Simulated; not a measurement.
Species: cyclobutene, C4H6, charge 0, multiplicity 1. SMILES: C1=CCC1
Structure (B3LYP-D3(BJ)/def2-TZVP minimum search):
```xyz
10

C     -0.0017    -0.6657     0.8139
C     -0.0072     0.6693     0.8108
C      0.0071    -0.7863    -0.6967
C      0.0006     0.7832    -0.7003
H     -0.0030    -1.4081     1.6015
H     -0.0146     1.4154     1.5951
H     -0.8760    -1.2487    -1.1428
H      0.8987    -1.2414    -1.1331
H      0.8885     1.2436    -1.1388
H     -0.8862     1.2362    -1.1485
```
Charge 0, spin multiplicity 1.

Property: vertical triplet-singlet gap (E(triplet) - E(singlet); each state is the SCF solution reached for its spin), in kcal/mol. Cores are frozen in the correlated levels unless marked. UHF or UKS for open shells. No spin-orbit coupling. Non-relativistic. 

```json
[
 {"level": "HF/aug-cc-pVDZ", "program": "unnamed code", "vertical triplet-singlet gap (kcal/mol)": "78.6"},
 {"level": "RI-HF/aug-cc-pVTZ", "program": "unnamed code", "vertical triplet-singlet gap (kcal/mol)": "78.0"},
 {"level": "PBE/def2-TZVPD", "program": "unnamed code", "vertical triplet-singlet gap (kcal/mol)": "100.9"},
 {"level": "r2SCAN/def2-TZVPD", "program": "unnamed code", "vertical triplet-singlet gap (kcal/mol)": "94.0"},
 {"level": "PBE0/def2-TZVPD", "program": "unnamed code", "vertical triplet-singlet gap (kcal/mol)": "97.2"},
 {"level": "BHLYP/def2-TZVPD", "program": "unnamed code", "vertical triplet-singlet gap (kcal/mol)": "95.3"},
 {"level": "CAM-B3LYP/def2-TZVPD", "program": "unnamed code", "vertical triplet-singlet gap (kcal/mol)": "99.0"},
 {"level": "wB97M-V/def2-TZVPD", "program": "unnamed code", "vertical triplet-singlet gap (kcal/mol)": "103.7"},
 {"level": "B2PLYP/def2-TZVPD", "program": "unnamed code", "vertical triplet-singlet gap (kcal/mol)": "102.8"},
 {"level": "MP2/aug-cc-pVDZ", "program": "unnamed code", "vertical triplet-singlet gap (kcal/mol)": "108.9"},
 {"level": "RI-MP2/aug-cc-pVTZ", "program": "unnamed code", "vertical triplet-singlet gap (kcal/mol)": "109.2"},
 {"level": "SCS-MP2/aug-cc-pVDZ", "program": "unnamed code", "vertical triplet-singlet gap (kcal/mol)": "109.2"},
 {"level": "CCSD/aug-cc-pVDZ", "program": "unnamed code", "vertical triplet-singlet gap (kcal/mol)": "102.2"},
 {"level": "CCSD(T)/aug-cc-pVDZ", "program": "unnamed code", "vertical triplet-singlet gap (kcal/mol)": "105.1"}
]
```
